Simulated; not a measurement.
# CH3AlN with multiplicity 2: molecular dynamics, part 2 of 2

Purpose: to follow the molecule's vibrations and see whether its bonds hold. The start is relaxed first. Runs: 166 steps of 1 fs under a Langevin thermostat at 300 K; 166 steps of 1 fs under a Langevin thermostat at 300 K; 166 steps of 0.5 fs at constant energy, with velocities drawn for 500 K. SMILES of the start: C=[N][AlH].

UHF/def2-SVP. The steps go on from the part before.

## (11) Run 3

166 steps of 0.5 fs at constant energy, with velocities drawn for 500 K, starting from the last frame of an earlier run, with new velocities.

File input.yaml:

```yaml
crystal:
  periodic: [false, false, false]
  atoms:
    - { symbol: C, position_ang: [-0.964842, 0.177882, -0.560424] }
    - { symbol: "N", position_ang: [-0.006214, 0.313271, 0.186798] }
    - { symbol: Al, position_ang: [1.501638, 0.676898, 1.015571] }
    - { symbol: H, position_ang: [-1.375897, -0.795461, -0.918983] }
    - { symbol: H, position_ang: [-1.561094, 1.033711, -0.982336] }
    - { symbol: H, position_ang: [1.659535, 0.885624, 2.604282] }
magnetization:
  spin_polarized: true
  initial_magnetization: 1
basis:
  gaussian: { orbitals: def2-SVP }
hamiltonian:
  xc: hf
md:
  timestep: 0.5
  n_steps: 166
  ensemble: nve
  temperature: 500.0
  initial_velocities: maxwell_boltzmann
  seed: 847415
```

Run with:

```
$ dft run input.yaml --threads 1 --pin off --max-ram 2048MiB --backend cpu --events-out ev --progress --plain --runs-dir out
```

What it wrote (excerpt; [...] marks lines left out):

```text
Warning: RAYON_NUM_THREADS=1 ignored (pool sized by the plan → 1); use --threads N
[...]
Functional definition: HF
[...]
659 factors; integrals over basis functions are off by at most 2.2e-4 eV
[...]
mean field -9137.32589942 eV, -335.7905333017 hartree, gradient 1.4e-5 eV, S^2 0.784140; 1 other end points of the search recorded, 0 dependent functions left out
[...]
reference -9137.32589942 eV, -335.7905333017 hartree; 15, 14 occupied and 46, 47 virtual orbitals, 659 factors
md step     0: t =     0.00 fs  T =   500.0 K  F+E_penalty+E_count = -9137.32589942 eV  E_kin = 0.258520 eV  conserved = -9137.06737942 eV  (126 SCF iters)
[...]
md step    21: t =    10.50 fs  T =   292.3 K  F+E_penalty+E_count = -9137.21831099 eV  E_kin = 0.151148 eV  conserved = -9137.06716311 eV  (36 SCF iters)
[...]
md step    42: t =    21.00 fs  T =   300.8 K  F+E_penalty+E_count = -9137.22262033 eV  E_kin = 0.155535 eV  conserved = -9137.06708528 eV  (36 SCF iters)
[...]
md step    63: t =    31.50 fs  T =   226.1 K  F+E_penalty+E_count = -9137.18399659 eV  E_kin = 0.116881 eV  conserved = -9137.06711603 eV  (37 SCF iters)
[...]
md step    82: t =    41.00 fs  T =   319.7 K  F+E_penalty+E_count = -9137.23233591 eV  E_kin = 0.165300 eV  conserved = -9137.06703631 eV  (39 SCF iters)
md step    83: t =    41.50 fs  T =   345.3 K  F+E_penalty+E_count = -9137.24569735 eV  E_kin = 0.178532 eV  conserved = -9137.06716485 eV  (37 SCF iters)
```

## (12) More of the same log: dynamics from the last frame of an earlier run

Output, continued (excerpt; [...] marks lines left out):

```text
md step    84: t =    42.00 fs  T =   368.7 K  F+E_penalty+E_count = -9137.25797488 eV  E_kin = 0.190656 eV  conserved = -9137.06731934 eV  (37 SCF iters)
[...]
md step   104: t =    52.00 fs  T =   470.5 K  F+E_penalty+E_count = -9137.31046231 eV  E_kin = 0.243271 eV  conserved = -9137.06719171 eV  (36 SCF iters)
[...]
md step   124: t =    62.00 fs  T =   252.4 K  F+E_penalty+E_count = -9137.19727219 eV  E_kin = 0.130478 eV  conserved = -9137.06679455 eV  (39 SCF iters)
[...]
md step   144: t =    72.00 fs  T =   389.0 K  F+E_penalty+E_count = -9137.26806642 eV  E_kin = 0.201125 eV  conserved = -9137.06694182 eV  (64 SCF iters)
[...]
md step   164: t =    82.00 fs  T =   302.5 K  F+E_penalty+E_count = -9137.22342291 eV  E_kin = 0.156381 eV  conserved = -9137.06704208 eV  (40 SCF iters)
[...]
md step   165: t =    82.50 fs  T =   259.0 K  F+E_penalty+E_count = -9137.20068935 eV  E_kin = 0.133896 eV  conserved = -9137.06679341 eV  (40 SCF iters)
[...]
md step   166: t =    83.00 fs  T =   224.8 K  F+E_penalty+E_count = -9137.18285334 eV  E_kin = 0.116225 eV  conserved = -9137.06662787 eV  (190 SCF iters)
Total energy: -9137.18285334 eV, -335.7852764552 hartree
Atom 0 at    -0.984668     0.107980    -0.486755 Å, force     0.432927    -0.176078    -0.049242 eV/Å
Atom 1 at     0.071138     0.466746     0.097005 Å, force    -2.781580    -0.371464    -1.554769 eV/Å
Atom 2 at     1.490086     0.672884     1.018644 Å, force     0.791471    -0.141211     1.608161 eV/Å
Atom 3 at    -1.045336    -0.916406    -0.951173 Å, force    -0.190875     0.941763     0.303827 eV/Å
Atom 4 at    -1.928780     0.734706    -0.597111 Å, force     1.280580    -0.579128     0.235020 eV/Å
Atom 5 at     1.167246     0.113278     2.538922 Å, force     0.467478     0.326117    -0.542997 eV/Å
Dipole moment:    -0.089428    -0.013044    -0.295880 e Å
```

It took 1.9 min on 1 thread of an Arm CPU, shared host; peak memory 0.22 GiB.

## (13) Frames and traces

The trajectory, every 9 steps (energies from step 0):

```tsv
time (fs)	T (K)	potential energy change (meV/atom)	total energy change (meV/atom)
0.0	500	0.0	0.00
4.5	317	15.8	0.09
9.0	242	22.4	0.10
13.5	294	17.8	0.09
18.0	290	18.1	0.06
22.5	343	13.5	0.01
27.0	333	14.4	0.00
31.5	226	23.7	0.04
36.0	181	27.6	0.08
40.5	296	17.7	0.07
45.0	317	15.9	0.08
49.5	452	4.1	0.01
54.0	419	7.0	0.01
58.5	341	13.8	0.01
63.0	229	23.5	0.10
67.5	299	17.4	0.09
72.0	389	9.6	0.07
76.5	443	4.9	0.01
81.0	388	9.7	-0.02
83.0	225	23.8	0.13
```

time (fs), T (K) and a bar:
```
      0.0        500 ##############################
      3.5        353 ################
      7.0        275 #########
     11.0        310 ############
     14.5        300 ###########
     18.0        290 ##########
     21.5        321 #############
     25.5        345 ###############
     29.0        224 ####
     32.5        254 #######
     36.0        181 
     39.5        261 ########
     43.5        385 ###################
     47.0        314 ############
     50.5        468 ###########################
     54.0        419 ######################
     57.5        297 ###########
     61.5        277 #########
     65.0        253 #######
     68.5        360 #################
     72.0        389 ####################
     76.0        439 ########################
     79.5        433 ########################
     83.0        225 ####
```

## (14) Snapshots as a file

Positions (Å) and forces (eV/Å):

```xyz
6
time_fs=10.5 T=292 dE=0.1076
C    -0.966    0.170   -0.621    0.611   -0.114    1.291
N    -0.051    0.334    0.251   -0.626    0.316   -0.876
Al    1.511    0.675    1.012    0.045    0.006   -0.080
H    -1.224   -0.867   -0.920   -0.150    0.669   -0.227
H    -1.582    1.009   -1.043    0.609   -0.760    0.287
H     1.904    0.830    2.581   -0.489   -0.117   -0.395
6
time_fs=21.0 T=301 dE=0.1033
C    -0.923    0.141   -0.600   -1.060    1.046   -1.433
N    -0.097    0.375    0.290    1.251   -0.352    0.358
Al    1.516    0.671    0.994   -0.728   -0.151   -0.941
H    -1.167   -0.833   -1.082    0.324    0.167    0.693
H    -1.482    0.987   -1.097    0.201   -0.732    0.505
H     1.746    0.703    2.509    0.011    0.022    0.818
6
time_fs=31.0 T=208 dE=0.1514
C    -0.896    0.153   -0.603   -0.423   -0.476    0.410
N    -0.083    0.398    0.325   -0.593    0.270   -1.602
Al    1.503    0.664    0.966    0.232    0.003    1.596
H    -1.009   -0.909   -0.939   -0.240    0.886   -0.173
H    -1.579    0.919   -1.080    0.765   -0.790    0.525
H     1.516    0.584    2.618    0.259    0.108   -0.757
6
time_fs=41.5 T=345 dE=0.0802
C    -0.893    0.125   -0.575   -1.462    0.315   -0.860
N    -0.065    0.443    0.291   -0.468   -0.394   -0.975
Al    1.494    0.656    0.975    0.833    0.177    0.494
H    -1.009   -0.901   -1.016    0.211    0.714    0.436
H    -1.632    0.878   -0.992    0.661   -0.829    0.409
H     1.520    0.537    2.526    0.225    0.017    0.495
6
time_fs=52.0 T=471 dE=0.0154
C    -0.946    0.106   -0.568   -1.000    0.208   -1.180
N    -0.059    0.471    0.209    0.679    0.000    0.605
Al    1.511    0.653    1.011   -0.111    0.128   -0.274
H    -0.954   -0.908   -1.046   -0.212    0.652    0.381
H    -1.777    0.806   -0.910    0.828   -0.923    0.434
H     1.709    0.527    2.578   -0.185   -0.065    0.034
6
time_fs=62.0 T=252 dE=0.1286
C    -0.995    0.097   -0.579    0.269   -0.331    0.841
N    -0.033    0.491    0.146   -0.739   -0.383   -0.284
Al    1.527    0.656    1.039   -0.500    0.092   -0.354
H    -1.019   -0.949   -1.002    0.014    1.004    0.192
H    -1.953    0.679   -0.770    1.344   -0.342    0.163
H     1.748    0.459    2.644   -0.388   -0.040   -0.557
6
time_fs=72.5 T=371 dE=0.0673
C    -0.987    0.081   -0.523   -1.594    0.542   -1.175
N    -0.009    0.492    0.096    1.573   -0.312    1.206
Al    1.520    0.663    1.042   -0.778    0.211   -1.423
H    -1.070   -0.911   -1.055    0.142    0.751    0.629
H    -1.888    0.763   -0.657    0.729   -0.984    0.022
H     1.480    0.315    2.537   -0.072   -0.208    0.740
6
time_fs=83.0 T=225 dE=0.1430
C    -0.985    0.108   -0.487    0.433   -0.176   -0.049
N     0.071    0.467    0.097   -2.782   -0.371   -1.555
Al    1.490    0.673    1.019    0.791   -0.141    1.608
H    -1.045   -0.916   -0.951   -0.191    0.942    0.304
H    -1.929    0.735   -0.597    1.281   -0.579    0.235
H     1.167    0.113    2.539    0.468    0.326   -0.543
```

On run 3: The temperature starts at 500 K and averages 361 K in the second half, where it ranges from 225 to 471 K. The total energy strays from its start by at most 0.13 meV/atom, 0.4 % of the mean kinetic energy, which is good for a step of 0.5 fs. The bonding pattern survives the run.

## (15) Results

This closing draws on all 2 parts.

| quantity | value |
| --- | --- |
| relaxation of the start | 12 moves, 1.243 eV lower |
| run 1: length | 166 steps of 1 fs |
| run 1: temperature, first and last step | 250 and 288 K |
| run 1: temperature, second half | mean 219 K, from 90 to 328 K |
| run 1: potential energy, second half | +21 meV/atom from this run's first step |
| run 1: bonds formed or broken | 0 |
| run 2: length | 166 steps of 1 fs |
| run 2: temperature, first and last step | 250 and 366 K |
| run 2: temperature, second half | mean 278 K, from 162 to 414 K |
| run 2: potential energy, second half | -2 meV/atom from this run's first step |
| run 2: bonds formed or broken | 0 |
| run 3: length | 166 steps of 0.5 fs |
| run 3: temperature, first and last step | 500 and 225 K |
| run 3: temperature, second half | mean 361 K, from 225 to 471 K |
| run 3: potential energy, second half | +12 meV/atom from this run's first step |
| run 3: largest change of the total energy | 0.13 meV/atom |
| run 3: bonds formed or broken | 0 |

Mean temperatures of the second halves: 219 K, 278 K, 361 K. No bond formed or broke in any run. Averages from a run of 83 fs with 6 atoms are rough. The nuclei move classically, without zero-point motion, which matters most for hydrogen.
